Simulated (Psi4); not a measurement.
# C2H2S (ethynethiol): M06-L/def2-SVPD

Aim: the vertical electron affinity of C2H2S (ethynethiol) at M06-L/def2-SVPD, from 2 runs. 

The results are computed with Psi4 1.11.

### 1 Starting point

C2H2S: 5 atoms, total charge 0, spin state singlet. SMILES: `C#CS`. The coordinates come from a PBE0-D4/def2-TZVP relaxation.

Bond lengths: C1–C2 1.204 Å, C2–S3 1.679 Å, C1–H4 1.064 Å, S3–H5 1.346 Å. Angles: C1–C2–S3 175.2°, C2–C1–H4 179.3°, C2–S3–H5 96.7°.

### 2 The energy at M06-L/def2-SVPD

input.json reads:

```json
{
  "schema_name": "qcschema_input",
  "schema_version": 1,
  "molecule": {
    "schema_name": "qcschema_molecule",
    "schema_version": 2,
    "symbols": ["C", "C", "S", "H", "H"],
    "geometry": [-2.26162423, -0.64628633, 0.00359048, 0.00132281, -0.42273173, 0.04932185, 3.17266119, -0.37340988, 0.15760316, -4.26473392, -0.8190073, -0.04119603, 3.44667148, 2.12235141, -0.24755412],
    "molecular_charge": 0,
    "molecular_multiplicity": 1,
    "fix_symmetry": "c1",
    "fix_com": true,
    "fix_orientation": true
  },
  "driver": "energy",
  "model": {
    "method": "m06-l",
    "basis": "def2-SVPD"
  },
  "keywords": {
    "puream": true,
    "e_convergence": 1e-09,
    "d_convergence": 1e-08,
    "scf_type": "pk",
    "dft_radial_points": 99,
    "dft_spherical_points": 590,
    "scf_properties": ["MAYER_INDICES", "WIBERG_LOWDIN_INDICES", "MULLIKEN_CHARGES"]
  }
}
```

On the command line:

```
$ psi4 --qcschema input.json -n 1 --memory 1600MB
```

stdout:

```text
[...]
  Running in c1 symmetry.
[...]
  Nuclear repulsion =   78.999381590977592
[...]
  Multiplicity = 1
[...]
  Nalpha       = 15
  Nbeta        = 15
[...]
    Number of basis functions: 83
[...]
   @RKS iter   1:  -475.09691236076225   -8.19538e-02   7.54001e-03 ADIIS/DIIS
[...]
   @RKS iter  12:  -475.33760959299923   -7.50333e-12   7.00355e-09 DIIS
[...]
    Orbital Energies [Eh]
    ---------------------
    Doubly Occupied:
       1A    -88.551610     2A    -10.090648     3A    -10.070343
       4A     -7.942389     5A     -5.857629     6A     -5.852999
       7A     -5.845381     8A     -0.779005     9A     -0.680802
      10A     -0.508066    11A     -0.455598    12A     -0.378415
      13A     -0.322823    14A     -0.269103    15A     -0.223161
[...]
  @RKS Final Energy:  -475.33760959299923
   => Energetics <=
    Nuclear Repulsion Energy =             78.9993815909775918
    One-Electron Energy =                -809.3110753130325747
    Two-Electron Energy =                 292.1614354584134503
    DFT Exchange-Correlation Energy =     -37.1873513293576607
    Empirical Dispersion Energy =           0.0000000000000000
    VV10 Nonlocal Energy =                  0.0000000000000000
    Total Energy =                       -475.3376095929992289
[...]
 Multipole Moments:
 ------------------------------------------------------------------------------------
     Multipole            Electronic (a.u.)      Nuclear  (a.u.)        Total (a.u.)
 ------------------------------------------------------------------------------------
 L = 1.  Multiply by 2.5417464519 to convert [e a0] to [Debye]
 Dipole X            :        -36.4002150           36.3827081           -0.0175069
 Dipole Y            :         11.4192417          -11.0853223            0.3339194
 Dipole Z            :         -2.6065593            2.5503744           -0.0561849
 Magnitude           :                                                    0.3390655
[...]
  Mulliken Charges: (a.u.)
   Center  Symbol    Alpha    Beta     Spin     Total
       1     C     3.41134  3.41134  0.00000 -0.82269
       2     C     2.38180  2.38180  0.00000  1.23639
       3     S     8.31938  8.31938  0.00000 -0.63876
       4     H     0.52899  0.52899  0.00000 -0.05799
       5     H     0.35848  0.35848  0.00000  0.28304
   Total alpha = 15.00000, Total beta = 15.00000, Total charge =  0.00000
  Mayer Bond Indices:
[...]
```

The result, in JSON:

```text
{
 "driver": "energy",
 "model": {
  "method": "m06-l",
  "basis": "def2-SVPD"
 },
 "success": true,
 "return_result": -475.33760959299923,
 "properties": {
  "calcinfo_nbasis": 83,
  "calcinfo_nmo": 83,
  "calcinfo_nalpha": 15,
  "calcinfo_nbeta": 15,
  "calcinfo_natom": 5,
  "nuclear_repulsion_energy": 78.99938159097759,
  "return_energy": -475.33760959299923,
  "scf_one_electron_energy": -809.3110753130326,
  "scf_two_electron_energy": 292.16143545841345,
  "scf_xc_energy": -37.18735132935766,
  "scf_dipole_moment": [-0.01750689626381785, 0.3339193948080421, -0.056184941075217765],
  "scf_total_energy": -475.33760959299923,
  "scf_iterations": 12
 }
}
```

It took 17 s on 1 thread of Intel Xeon 6975P-C (Granite Rapids), shared host; peak memory 1.1 GiB.

### 3 The doublet anion: energy and gradient at UM06-L/def2-SVPD

job.inp reads:

```
memory 1600 MB

molecule {
  -1 2
  C     -1.196800    -0.342000     0.001900
  C      0.000700    -0.223700     0.026100
  S      1.678900    -0.197600     0.083400
  H     -2.256800    -0.433400    -0.021800
  H      1.823900     1.123100    -0.131000
  symmetry c1
  no_reorient
  no_com
}

set reference uks
set puream true
set e_convergence 1e-09
set d_convergence 1e-08
set scf_type pk
set dft_radial_points 99
set dft_spherical_points 590
set maxiter 100

result, w = gradient('m06-l/def2-SVPD', return_wfn=True)
oeprop(w, 'MULLIKEN_CHARGES', 'WIBERG_LOWDIN_INDICES', 'LOWDIN_CHARGES', title='M06-L')
print_variables()
```

On the command line:

```
$ psi4 -n 1 job.inp job.out
```

job.out, cut to the lines that bear on the results:

```text
[...]
  Running in c1 symmetry.
[...]
  Nuclear repulsion =   78.999381575899974
[...]
  Multiplicity = 2
[...]
  Nalpha       = 16
  Nbeta        = 15
[...]
    Number of basis functions: 83
[...]
   @UKS iter   1:  -474.74372458542513    2.71234e-01   1.07711e-02 ADIIS/DIIS
[...]
   @UKS iter  19:  -475.27988583472199   -2.72848e-12   9.60471e-09 DIIS
[...]
   @S^2 Observed:                7.524470084E-01
[...]
  @UKS Final Energy:  -475.27988583472199
   => Energetics <=
    Nuclear Repulsion Energy =             78.9993815758999745
    One-Electron Energy =                -815.5684330723278208
    Two-Electron Energy =                 298.6717647902163435
    DFT Exchange-Correlation Energy =     -37.3825991285104635
    Empirical Dispersion Energy =           0.0000000000000000
    VV10 Nonlocal Energy =                  0.0000000000000000
    Total Energy =                       -475.2798858347219948
[...]
 Multipole Moments:
 ------------------------------------------------------------------------------------
     Multipole            Electronic (a.u.)      Nuclear  (a.u.)        Total (a.u.)
 ------------------------------------------------------------------------------------
 L = 1.  Multiply by 2.5417464519 to convert [e a0] to [Debye]
 Dipole X            :        -38.0035563           36.3827081           -1.6208482
 Dipole Y            :         10.1495754          -11.0853224           -0.9357470
 Dipole Z            :         -2.4332089            2.5503744            0.1171655
 Magnitude           :                                                    1.8752331
[...]
  -Total Gradient:
     Atom            X                  Y                   Z
    ------   -----------------  -----------------  -----------------
       1        0.068531362570    -0.000110169278     0.002533124588
       2       -0.085051648676     0.009052683215    -0.004630199306
       3        0.027534444829     0.053569634576    -0.007898215422
       4        0.003650835813     0.000965169808    -0.000026606783
       5       -0.014618339992    -0.063463372643     0.010021302209
[...]
  Mulliken Charges: (a.u.)
   Center  Symbol    Alpha    Beta     Spin     Total
       1     C     3.39417  3.18501  0.20915 -0.57918
       2     C     2.21355  2.44311 -0.22956  1.34334
       3     S     9.27436  8.28842  0.98595 -1.56278
       4     H     0.72274  0.73800 -0.01525 -0.46074
[...]
```

Wall time 42 s (1 thread of Intel Xeon 6975P-C (Granite Rapids), shared host); peak memory 1.1 GiB.

### 4 Outcome

At M06-L/def2-SVPD:

| quantity | value |
| --- | --- |
| singlet C2H2S: total energy | -475.33761 Eh |
| singlet C2H2S: dipole moment | 0.86 D |
| singlet C2H2S: HOMO energy | -6.07 eV |
| singlet C2H2S: LUMO energy | -0.95 eV |
| singlet C2H2S: HOMO–LUMO gap | 5.12 eV |
| doublet anion: total energy | -475.27989 Eh |
| doublet anion: HOMO energy (highest over α and β) | 3.72 eV |
| doublet anion: LUMO energy (lowest over α and β) | 4.58 eV |
| doublet anion: ⟨S²⟩ | 0.752 |
| doublet anion: largest force on an atom | 4.405 eV/Å |
| vertical electron affinity (to the doublet anion) | -1.571 eV |

What this shows: The anion lies 1.57 eV (152 kJ/mol) above the neutral: the electron isn't bound at this level, and such a value depends on the basis. Mulliken charges (singlet C2H2S) run from -0.82 on C1 to +1.24 on C2; in a basis this large or diffuse they mean little. The HOMO (doublet anion) lies at positive energy, 3.72 eV, as semi-local functionals often give for anions; only total energies tell whether the electron is bound.
